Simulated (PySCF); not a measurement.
Here is a computed PBE0-D3(BJ)/def2-SVP geometry (Å):
```
atom  x, y, z in Å
C1     2.6716   -0.0427    0.3965
N2     1.5545   -0.3638    0.2405
C3     0.2053   -0.7479    0.0511
C4    -0.7028    0.3861   -0.1040
C5    -1.4717    1.3092   -0.2342
H6    -0.1105   -1.3618    0.9116
H7     0.1452   -1.3967   -0.8390
H8    -2.1534    2.1320   -0.3508
```

Neutral, closed shell.

(1) Which heavy atoms are bonded, and with what formal order?

(2) Write the SMILES.

(3) What is the point group of this geometry?

(4) Classify the heavy atoms.

(5) What is the arrangement about C3?

(6) What is the arrangement about C5?

## Answers

(1) C1–N2 1.17 Å (triple); N2–C3 1.42 Å (single); C3–C4 1.46 Å (single); C4–C5 1.21 Å (triple). Bonds to hydrogen (Å): C3–H6 1.10; C3–H7 1.10; C5–H8 1.07. The orders are those of one drawing; other resonance forms can be drawn.

(2) `[C-]#[N+]CC#C`, C4H3N, 1-isocyanoprop-2-yne. Among its features: isocyanide and alkyne.

(3) Cs (tolerance 0.08 Å).

(4) C1: isocyanide carbon; N2: isocyanide nitrogen; C3: sp3 carbon bound to nitrogen; C4: alkyne carbon; C5: terminal alkyne carbon.

(5) It has 4 neighbours (N2, C4, H6, H7) and is distorted tetrahedral (angles from 106.7° to 113.3°).

(6) It has 2 neighbours (C4, H8) and is linear (angle 179.8°).

Time and hardware: the PBE0-D3(BJ)/def2-SVP geometry optimisation behind this (8 atoms in its input) needed 15 s of wall time on one thread of Arm Neoverse V1, with a peak memory of 0.34 GiB. The host was shared, so the time is rough.
